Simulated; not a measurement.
A nudged elastic band was laid between two geometries of CH$_{7}$BO (10 atoms, charge 0, multiplicity 1).

Level of theory: RKS PBE0-D4/6-31G*.

| Property | Result |
| --- | --- |
| movable images | 5 |
| climbing image | yes |
| spring | 5.0 eV/Å² |
| optimiser | quadratic models (default) |
| start path | through a guess of the saddle point |
| force threshold | 0.05 eV/Å |
| iteration limit | 60 |
| end points | relaxed |

Initial state:

```xyz
10
Properties=species:S:1:pos:R:3
B 0.097 -0.005 0.169
H 0.171 -0.663 1.190
C 1.391 -0.001 -0.761
H 1.505 -1.000 -1.202
H 1.326 0.707 -1.598
H 2.331 0.198 -0.225
H -0.979 -0.059 -0.382
O 0.035 1.605 0.797
H 0.863 1.734 1.286
H -0.674 1.615 1.458
```

Final state:

```xyz
10
Properties=species:S:1:pos:R:3
B 0.058 0.769 -0.644
H -0.098 -0.387 3.107
C 1.437 0.090 -0.976
H 1.338 -1.002 -0.899
H 1.718 0.286 -2.019
H 2.272 0.397 -0.334
H -0.927 0.552 -1.299
O -0.127 1.627 0.392
H 0.693 1.774 0.885
H -0.296 0.024 2.519
```

Q: What changes between the two ends?

A: Bonds broken: B1–H2, O8–H10. Bonds formed: H2–H10. CH7BO becomes CH5BO + H2.

Q: What energy profile does the band end with?

A: The forces met the threshold. The highest image is number 2 of 0 to 6, 0.94 eV above the first end and 1.80 eV above the last; the last end lies 0.86 eV below the first. Neighbouring images differ by up to 1.4 eV, so the band resolves the path poorly. A vibrational analysis at the climbing image gives one clearly imaginary mode, 1364i cm⁻¹: a first-order saddle point. The orbitals stay closed-shell, which can raise the energy where a bond breaks towards radicals; this wasn't checked here.

```json
{"image": "0", "path coordinate (Å)": "0.00", "energy (eV)": "0.00", "B1–H2 (Å)": "1.22", "O8–H10 (Å)": "0.97", "H2–H10 (Å)": "2.44"}
{"image": "1", "path coordinate (Å)": "0.93", "energy (eV)": "0.04", "B1–H2 (Å)": "1.22", "O8–H10 (Å)": "0.97", "H2–H10 (Å)": "2.10"}
{"image": "2", "path coordinate (Å)": "1.87", "energy (eV)": "0.94", "B1–H2 (Å)": "1.35", "O8–H10 (Å)": "1.27", "H2–H10 (Å)": "1.03"}
{"image": "3", "path coordinate (Å)": "2.74", "energy (eV)": "-0.47", "B1–H2 (Å)": "2.12", "O8–H10 (Å)": "2.07", "H2–H10 (Å)": "0.75"}
{"image": "4", "path coordinate (Å)": "3.62", "energy (eV)": "-0.81", "B1–H2 (Å)": "2.89", "O8–H10 (Å)": "2.62", "H2–H10 (Å)": "0.74"}
{"image": "5", "path coordinate (Å)": "4.49", "energy (eV)": "-0.85", "B1–H2 (Å)": "3.55", "O8–H10 (Å)": "2.73", "H2–H10 (Å)": "0.74"}
{"image": "6", "path coordinate (Å)": "5.36", "energy (eV)": "-0.86", "B1–H2 (Å)": "3.93", "O8–H10 (Å)": "2.67", "H2–H10 (Å)": "0.74"}
```

Q: What is the geometry of the highest image?

A: 
```xyz
10
Properties=species:S:1:pos:R:3
B -0.003 0.285 0.083
H -0.008 -0.438 1.226
C 1.362 0.038 -0.676
H 1.448 -1.001 -1.015
H 1.408 0.668 -1.574
H 2.256 0.256 -0.074
H -1.058 0.043 -0.431
O -0.095 1.673 0.850
H 0.799 2.046 0.889
H -0.042 0.561 1.454
```

The run took 110 s on 1 thread of Arm Neoverse V2 (shared host), peak memory 0.11 GiB.
